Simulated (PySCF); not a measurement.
# BNH3 (SMILES B[NH]): levels of theory compared

Aim: a comparison of 6 runs (U-r2SCAN/STO-6G, U-wB97X-V/STO-6G, UB2PLYP/STO-6G, UB3LYP/STO-6G, UPBE/STO-6G, NEVPT2(3,3)/STO-6G) of BNH3. The job is set up through a Python script.

Program for the calculation: PySCF 2.14.0.

1 further run of the same task is left out (set aside as unsound or not needed).

### 1 The system as given

BNH3: 5 atoms, total charge 0, spin state doublet. As SMILES, `B[NH]`. The B1–H3 distance was set to 2.663 Å, away from the relaxed value. At this shape a bond of the SMILES string is far longer than usual.

Bond lengths: B1–N2 1.329 Å, B1–H4 1.204 Å, N2–H5 0.999 Å. Angles: B1–N2–H5 163.9°, N2–B1–H4 121.2°.

### 2 The energy at U-r2SCAN/STO-6G (run 1)

The input, input.py:

```python
from pyscf import gto, dft

mol = gto.Mole()
mol.atom = '''
B       -0.185998       0.514674      -1.236539
N        0.656002       1.539974      -1.164739
H       -0.414800      -1.107400       0.862500
H       -0.839298       0.311674      -2.226839
H        1.333202       2.206474      -0.855639
'''
mol.max_memory = 1860
mol.spin = 1
mol.verbose = 4
mol.basis = 'sto-6g'
mol.charge = 0
mol.build()

mf = dft.UKS(mol)
mf.xc = 'r2scan'
mf.conv_tol = 1e-10
mf.grids.level = 5
mf.kernel()
if not mf.converged:
    mf = mf.newton().run(mf.mo_coeff, mf.mo_occ)

energy = mf.e_tot
print(f'total energy: {energy:.8f} hartree')
```

Launch:

```console
$ OMP_NUM_THREADS=1 python input.py
```

The log of the run:

```text
PySCF version 2.14.0

[... 110 lines left out ...]
converged SCF energy = -80.9206606828274  <S^2> = 0.79301829  2S+1 = 2.0425653
total energy: -80.92066068 hartree
```

Run time: 6.6 s. Hardware: 1 thread of Arm Neoverse V1, shared host; peak memory 0.19 GiB.

### 3 The energy at U-wB97X-V/STO-6G (run 2)

The input, calc.py:

```python
from pyscf import gto, dft

mol = gto.Mole()
mol.atom = '''
B   -0.185998   0.514674  -1.236539
N    0.656002   1.539974  -1.164739
H   -0.414800  -1.107400   0.862500
H   -0.839298   0.311674  -2.226839
H    1.333202   2.206474  -0.855639
'''
mol.verbose = 4
mol.charge = 0
mol.basis = 'sto-6g'
mol.spin = 1
mol.max_memory = 1860
mol.build()

mf = dft.UKS(mol)
mf.xc = 'wb97x-v'
mf.conv_tol = 1e-10
mf.grids.level = 5
mf.nlcgrids.level = 1
mf.kernel()
if not mf.converged:
    mf = mf.newton().run(mf.mo_coeff, mf.mo_occ)

e_tot = mf.e_tot
print('E(%s) = %.9f' % ('WB97X-V', e_tot))
```

Launch:

```console
$ OMP_NUM_THREADS=1 python calc.py
```

The log of the run:

```text
PySCF version 2.14.0

[... 122 lines left out ...]
converged SCF energy = -80.9303417929619  <S^2> = 0.76552706  2S+1 = 2.0154673
E(WB97X-V) = -80.930341793
```

It took 24 s on 1 thread of Arm Neoverse V1, shared host; peak memory 0.18 GiB.

Runs 3 to 4 aren't shown in full; the table further down has their settings and results.

### 4 A single-point energy at UPBE/STO-6G (run 5)

The input, run.py:

```python
from pyscf import gto, dft

mol = gto.M(
    atom='''
B     -0.185998     0.514674    -1.236539
N      0.656002     1.539974    -1.164739
H     -0.414800    -1.107400     0.862500
H     -0.839298     0.311674    -2.226839
H      1.333202     2.206474    -0.855639
''',
    spin=1,
    verbose=3,
    charge=0,
    basis='sto-6g',
    max_memory=1860,
)

myscf = dft.UKS(mol)
myscf.xc = 'pbe'
myscf.grids.level = 5
myscf.conv_tol = 1e-10
myscf.kernel()
if not myscf.converged:
    myscf = myscf.newton().run(myscf.mo_coeff, myscf.mo_occ)

energy = myscf.e_tot
print('E(%s) = %.9f' % ('PBE', energy))
```

Launch:

```console
$ OMP_NUM_THREADS=1 python run.py
```

The log of the run:

```text
converged SCF energy = -80.8548095490122  <S^2> = 0.75581718  2S+1 = 2.0058087
E(PBE) = -80.854809549
```

Run time: 4.2 s. Hardware: 1 thread of Arm Neoverse V1, shared host; peak memory 0.18 GiB.

### 5 The energy at NEVPT2(3,3)/STO-6G (run 6)

The input, run.py:

```python
import numpy
from pyscf import gto, scf, mp, mcscf, mrpt

mol = gto.M(
    atom=[
    ('B', (-0.185998, 0.514674, -1.236539)),
    ('N', (0.656002, 1.539974, -1.164739)),
    ('H', (-0.414800, -1.107400, 0.862500)),
    ('H', (-0.839298, 0.311674, -2.226839)),
    ('H', (1.333202, 2.206474, -0.855639)),
],
    spin=1,
    verbose=3,
    max_memory=1860,
    charge=0,
    basis='sto-6g',
)

mf = mol.ROHF()
mf.conv_tol = 1e-10
mf.kernel()
if not mf.converged:
    mf = mf.newton().run(mf.mo_coeff, mf.mo_occ)

pt = mp.MP2(scf.addons.convert_to_uhf(mf)).run()
noons, natorbs = mcscf.addons.make_natural_orbitals(pt)
print('natural occupations', numpy.round(noons[:40], 4))
cas = mcscf.CASSCF(mf, 3, 3)
cas.fix_spin_(ss=0.75)
cas.natorb = True
cas.kernel(natorbs)
e_pt2 = mrpt.NEVPT(cas).kernel()
etot = cas.e_tot + e_pt2
print('E = %.10f Eh' % etot)
```

Launch:

```console
$ OMP_NUM_THREADS=1 python run.py
```

The log of the run:

```text
converged SCF energy = -80.4293259747833
E(UMP2) = -80.5806301804257  E_corr = -0.151304205642442
E(SCS-UMP2) = -80.5836052554458  E_corr = -0.154279280662492
natural occupations [2.     1.9999 1.9907 1.9866 1.9789 1.9427 1.9193 1.0004 0.0821 0.0582
 0.0187 0.0121 0.0104]
CASSCF energy = -80.4831574407310
CASCI E = -80.4831574407310  E(CI) = -2.04760735136482  S^2 = 0.7500000
Sr    (-1)',   E = -0.00000849722579
Si    (+1)',   E = -0.00002993872011
Sijrs (0)  ,   E = -0.05340252989662
Sijr  (+1) ,   E = -0.00252737044894
Srsi  (-1) ,   E = -0.00180001171689
Srs   (-2) ,   E = -0.00035092772421
Sij   (+2) ,   E = -0.00056085474032
Sir   (0)' ,   E = -0.03170861642697
Nevpt2 Energy = -0.090388746899850
E = -80.5735461876 Eh
```

It took 1.3 s on 1 thread of Arm Neoverse V1, shared host; peak memory 0.12 GiB.

### 6 All runs side by side

```
run               level  nlc grid  frozen core orbitals  energy (Eh)  dipole moment (D) of the reference  HOMO energy (eV)  LUMO energy (eV)  wall time
  1     U-r2SCAN/STO-6G         –                     –   -80.920661                                0.97             -4.69              0.07      6.6 s
  2    U-wB97X-V/STO-6G         1                     –   -80.930342                                0.92             -8.07              3.96       24 s
  3      UB2PLYP/STO-6G         –                     2   -80.828090                                0.94             -6.57              2.91       22 s
  4       UB3LYP/STO-6G         –                     –   -80.965251                                0.95             -5.50              0.59      5.1 s
  5         UPBE/STO-6G         –                     –   -80.854810                                1.04             -4.26              0.29      4.2 s
  6  NEVPT2(3,3)/STO-6G         –                     –   -80.573546                                0.86                 –                 –      1.3 s
```

### 7 What came out

| quantity | value |
| --- | --- |
| run 6: total energy | -80.57355 Eh |
| run 6: dipole moment (Hartree–Fock density) | 0.86 D |

**Reading.** Over runs 1, 2, 3, 4, 5 the dipole moment (its size) runs from 0.92 D (U-wB97X-V/STO-6G) to 1.04 D (UPBE/STO-6G). Totals of different functionals can't be ranked against each other. In runs 1, 2, 3, 4, 5, 6 the basis is minimal, so the values are rough. Spin contamination of the reference: run 3 ⟨S²⟩ = 0.97. All runs together took 63 s, the longest 24 s.
